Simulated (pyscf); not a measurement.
**Substitution at C: H₃C–O⁻ + H₃C–O–CH₃ -> H₃C–O–CH₃ + H₃C–O⁻**

Gas phase, singlet surface, charge -1. Bonds broken: C6–O7. Bonds formed: O2–C6. Structures and frequencies: ωB97X-D3(BJ)/def2-SVPD in PySCF.

Transition state (Å):

```xyz
14

C     -2.0642    -1.0096     0.3151
O     -2.3001     0.3035     0.6027
H     -1.1849    -1.4391     0.8680
H     -2.9322    -1.6601     0.5692
H     -1.8448    -1.1988    -0.7709
C     -0.7831     1.2970     0.1393
O      0.7075     2.3368    -0.3068
C      1.6726     1.5167    -0.8154
H     -0.1799     0.7162     0.8358
H     -0.8759     0.9711    -0.8959
H     -1.2891     2.1954     0.4749
H      1.3489     0.9604    -1.7369
H      2.0078     0.7192    -0.0978
H      2.5927     2.0750    -1.1031
```

One imaginary mode, 658i cm⁻¹; descent along it reached the two sides named, in the forms told below.

```
bond   change  reactant side (Å)  saddle  product side
-----  ------  -----------------  ------  ------------
C6–O7  breaks              1.426   1.871           3.1
O2–C6   forms                3.1   1.872         1.419
```

Electronic energies relative to the separated reactants (eV):

| level | barrier | reaction energy | reverse barrier |
|---|---|---|---|
| ωB97X-D3(BJ)/def2-TZVPD | 0.63 | 0.00 | 0.63 |
| PBE/def2-TZVPD | 0.31 | 0.00 | 0.31 |
| r²SCAN/def2-TZVPD | 0.33 | 0.00 | 0.33 |
| B3LYP-D3(BJ)/def2-TZVPD | 0.46 | 0.00 | 0.46 |
| PBE0-D3(BJ)/def2-TZVPD | 0.51 | 0.00 | 0.51 |
| M06-2X/def2-TZVPD | 0.57 | 0.00 | 0.57 |
| ωB97M-D3(BJ)/def2-TZVPD | 0.56 | 0.00 | 0.56 |
| HF/def2-TZVPD | 1.21 | 0.00 | 1.21 |

With ωB97M-D3(BJ)/def2-TZVPD energies and thermal terms (ideal gas, 1 atm, RRHO with modes under 100 cm⁻¹ raised to 100, one conformer, R ln 2 for rigid chiral ones), in eV:

| T (K) | ΔH‡ | ΔG‡ | ΔH | ΔG |
|---|---|---|---|---|
| 298 | 0.57 | 0.98 | 0.00 | 0.00 |
| 600 | 0.61 | 1.38 | 0.00 | 0.00 |
| 900 | 0.64 | 1.77 | 0.00 | 0.00 |
| 1200 | 0.67 | 2.14 | 0.00 | 0.00 |

On the reactant side the descent ends in a bound adduct, 0.36 eV under the separated species and 0.99 eV under the saddle at ωB97X-D3(BJ)/def2-TZVPD. On the product side the descent ends in a bound adduct (not fully relaxed), 0.51 eV under the separated species and 1.14 eV under the saddle at ωB97X-D3(BJ)/def2-TZVPD. Both sides hold the same two species, so the two depths differ only because the relaxations ended in different arrangements of the pair; the reaction itself favours neither side. H₃C–O–CH₃ lies 0.51 eV over its isomer H₃C–CH₂–OH, and others may lie lower still (electronic energy, ωB97M-D3(BJ)). One saddle was located; it need not be the lowest between these sides. The angle at the attacked C is 178°.
